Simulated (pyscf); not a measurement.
## Routes from `[SiH3][PH][GaH2]`

Candidate steps break at most two bonds and form at most two. Each was searched with GFN2-xTB (tblite) first. Structures and frequencies: ωB97X-D3(BJ)/def2-SVP in PySCF. Energies: ωB97M-D3(BJ)/def2-TZVP, kcal/mol, from the reactant's lowest minimum found, singlet surface; ΔG‡ with ideal gas, 1 atm, RRHO with modes under 100 cm⁻¹ raised to 100, one conformer, R ln 2 for chiral ones without a mode under 150 cm⁻¹.

```
products                type   ΔE‡     ΔE  ΔG‡ 298 K  ΔG‡ 900 K  ν‡ (cm⁻¹)
---------------  -----------  ----  -----  ---------  ---------  ---------
HP=GaH + SiH₄    elimination  46.8  +33.9       47.2       50.0       390i
H₃Si–P=GaH + H₂  elimination  58.0  +27.1       57.0       60.6      1392i
```

Row 1: On the product side the descent ends in a complex, 5.0 kcal/mol under the separated species and 13.6 kcal/mol under the saddle at ωB97X-D3(BJ)/def2-TZVP. Row 2: On the product side the descent ends in an adduct with a Ga–Si contact, 1.1 kcal/mol under the separated species and 30.8 kcal/mol under the saddle at ωB97X-D3(BJ)/def2-TZVP. 

Plain bond fissions and candidates not yet searched are not listed, and one of them may be faster. Each barrier is that of the saddle found; lower ones may exist. Elements up to Kr have no core potential and no relativistic terms here.
